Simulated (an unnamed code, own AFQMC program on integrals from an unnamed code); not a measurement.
# NHO (triplet): quantum Monte Carlo beside coupled cluster at scale of all distances = 1.987, cc-pVDZ, part 2 of 2

unnamed code, Gaussian basis, and an in-house AFQMC program on its integrals; all values are calculated; cc-pVDZ, frozen cores. Earlier steps stand in the parts before.

**12. Phaseless AFQMC, CISD trial on ROHF**

It reads the integrals that the CCSD(T) run on this determinant wrote.

The run is started by

```sh
$ afqmc ham --method phaseless --trial cisd --walkers 60 --populations 1 --least-time 40 --time-step 0.005 --steps-per-block 50 --equilibration-blocks 40 --max-blocks 300 --target-error 0.00084 --factor-cut 1e-05 --start spin_pure --seed 6823 --release-times 0.24,0.51,0.99,1.62,2.4 --release-step 0.03 --release-every 4 --taylor-order 6
```

Log:

```text
orbitals 31  electrons 7 5  factors 187 of 313
reference energy -129.36602773 Eh
CCSD correlation -0.52558938 Eh in 34 cycles, weight of the determinant in the CISD state 0.2368
energy of the start -129.891615 Eh
 block  time / (1/Eh)  mean weight  energy / Eh
     1     0.250  0.9985  -129.870359
     2     0.500  0.9967  -129.868538
     3     0.750  0.9992  -129.870891
     4     1.000  0.9987  -129.889290
     5     1.250  1.0049  -129.872013
     6     1.500  1.0027  -129.875265
     7     1.750  1.0022  -129.863711
     8     2.000  0.9984  -129.856102
     9     2.250  1.0013  -129.885988
    10     2.500  0.9980  -129.895463
    17     4.250  0.9984  -129.863876
    25     6.250  0.9998  -129.895878
    33     8.250  0.9991  -129.893573
    41    10.250  0.9996  -129.875348
    49    12.250  1.0001  -129.900417
    57    14.250  0.9981  -129.900685
    65    16.250  1.0011  -129.914703
    73    18.250  1.0031  -129.917970
    81    20.250  1.0008  -129.915830
    89    22.250  0.9904  -129.873656
    97    24.250  0.9963  -129.874096
   105    26.250  1.0034  -129.880690
   113    28.250  0.9981  -129.876376
   121    30.250  0.9979  -129.882784
   129    32.250  1.0024  -129.891353
   137    34.250  1.0006  -129.886371
   145    36.250  1.0002  -129.883728
   153    38.250  0.9993  -129.876196
   161    40.250  1.0009  -129.869760
   169    42.250  0.9944  -129.958821
   177    44.250  0.9998  -129.853618
   185    46.250  1.0077  -129.913387
   193    48.250  0.9970  -129.874847
   201    50.250  1.0023  -129.901682
   209    52.250  0.9960  -129.880473
   217    54.250  0.9995  -129.860053
   225    56.250  0.9843  -129.887717
   233    58.250  0.9959  -129.908134
   241    60.250  1.0021  -129.850903
   249    62.250  0.9991  -129.893553
   257    64.250  1.0032  -129.844121
   265    66.250  0.9975  -129.851556
   273    68.250  0.9957  -129.897497
   281    70.250  1.0009  -129.893150
   289    72.250  1.0016  -129.866087
   297    74.250  1.0003  -129.879263
   305    76.250  0.9983  -129.885323
   313    78.250  1.0003  -129.940451
   321    80.250  1.0016  -129.883137
   329    82.250  1.0011  -129.857414
   337    84.250  1.0015  -129.877963
blocks merged  error / Eh  count
     1  0.001741  300
     2  0.002033  150
     4  0.002389  75
     8  0.002640  37
    16  0.002893  18
    32  0.002732  9
released: time / (1/Eh)  energy / Eh  error  mean overlap
  0.24  -129.886796  0.004600  0.9954
  0.51  -129.889886  0.003763  0.9919
  0.99  -129.897962  0.006141  0.9848
  1.62  -129.909195  0.008190  1.0033
  2.40  -129.889700  0.015450  1.0220
energy -129.886592 +/- 0.002893 Eh
```

Hardware: 1 thread of Arm Neoverse V2, shared host.

Energy -3534.3942 ± 0.0787 eV. The run doesn't count as converged. Caveats: constraint bias not in the error; error above the target; no end.

**13. Phaseless AFQMC, single-determinant trial on ROHF**

It reads the integrals that the CCSD(T) run on this determinant wrote.

The run is started by

```sh
$ afqmc ham --method phaseless --trial hf --walkers 120 --populations 1 --least-time 40 --time-step 0.005 --steps-per-block 20 --equilibration-blocks 160 --max-blocks 600 --target-error 0.00252 --factor-cut 1e-05 --start spin_pure --seed 7421 --taylor-order 6
```

Log:

```text
orbitals 31  electrons 7 5  factors 187 of 313
reference energy -129.36602773 Eh
CCSD correlation -0.52558938 Eh in 34 cycles, weight of the determinant in the CISD state 0.2368
energy of the start -129.366036 Eh
 block  time / (1/Eh)  mean weight  energy / Eh
     1     0.100  1.0019  -129.459274
     2     0.200  1.0038  -129.535744
     3     0.300  1.0028  -129.552533
     4     0.400  1.0018  -129.590087
     5     0.500  1.0024  -129.634344
     6     0.600  1.0001  -129.672223
     7     0.700  1.0034  -129.689379
     8     0.800  1.0001  -129.674155
     9     0.900  1.0009  -129.655393
    10     1.000  0.9987  -129.663160
    20     2.000  0.9973  -129.741425
    39     3.900  0.9961  -129.838687
    58     5.800  1.0018  -129.733390
    77     7.700  0.9979  -129.740385
    96     9.600  0.9976  -129.754387
   115    11.500  0.9973  -129.730330
   134    13.400  1.0019  -129.739784
   153    15.300  1.0037  -129.801034
   172    17.200  0.9982  -129.792689
   191    19.100  0.9999  -129.728656
   210    21.000  0.9975  -129.746284
   229    22.900  0.9996  -129.825466
   248    24.800  1.0025  -129.888448
   267    26.700  1.0000  -129.723165
   286    28.600  1.0013  -129.673603
   305    30.500  0.9989  -129.748481
   324    32.400  1.0014  -129.869392
   343    34.300  0.9976  -129.711894
   362    36.200  1.0020  -129.946038
   381    38.100  1.0007  -129.786975
   400    40.000  1.0001  -129.784603
   419    41.900  1.0023  -129.833466
   438    43.800  1.0003  -129.788849
   457    45.700  1.0009  -129.778644
   476    47.600  1.0005  -129.744931
   495    49.500  0.9980  -129.748199
   514    51.400  0.9937  -129.745558
   533    53.300  0.9991  -129.877416
   552    55.200  1.0021  -129.840518
   571    57.100  1.0024  -129.742263
   590    59.000  0.9975  -129.765836
   609    60.900  0.9998  -129.763245
   628    62.800  1.0020  -129.777752
   647    64.700  1.0030  -129.808576
   666    66.600  1.0009  -129.798382
   685    68.500  0.9998  -129.812213
   704    70.400  0.9995  -129.675319
   723    72.300  1.0011  -129.759206
   742    74.200  0.9968  -129.738472
blocks merged  error / Eh  count
     1  0.002169  600
     2  0.002832  300
     4  0.003563  150
     8  0.004466  75
    16  0.005396  37
    32  0.007274  18
    64  0.008361  9
energy -129.782850 +/- 0.007274 Eh
```

Energy -3531.5713 ± 0.1979 eV. The run doesn't count as converged. Caveats: constraint bias not in the error; error not settled; error above the target; no end.

**14. All levels side by side**

On the UHF determinant, counted from CCSDT(Q) (a yardstick, not exact):

| level | energy (eV) | from CCSDT(Q) (kJ/mol) | statistical error (kJ/mol) |
| --- | --- | --- | --- |
| HF | -3528.8665 | +593.1 |  |
| MP2 | -3533.7287 | +123.9 |  |
| CCSD | -3534.7712 | +23.4 |  |
| CCSD(T) | -3534.8876 | +12.1 |  |
| CCSDT(Q) | -3535.0132 | 0.0 |  |
| Phaseless AFQMC, single-determinant trial, step 0.005, 120 walkers | -3535.0962 | -8.0 | 3.7 |

The functionals' totals stand on their own zeros and serve differences with other points: PBE -3538.445 eV; r2SCAN -3541.040 eV; PBE0 -3538.791 eV; B3LYP -3542.622 eV; wB97M-V -3541.385 eV; B2PLYP -3539.663 eV.

**15. What came out**

What follows sums up all 2 parts.

```
                                                      quantity              value
                                  CCSD(T) on UHF from CCSDT(Q)       +12.1 kJ/mol
Phaseless AFQMC, single-determinant trial on UHF from CCSDT(Q)  -8.0 ± 3.7 kJ/mol
```

Error bars are statistical and leave out the constraint, the time step and what remains of the start.
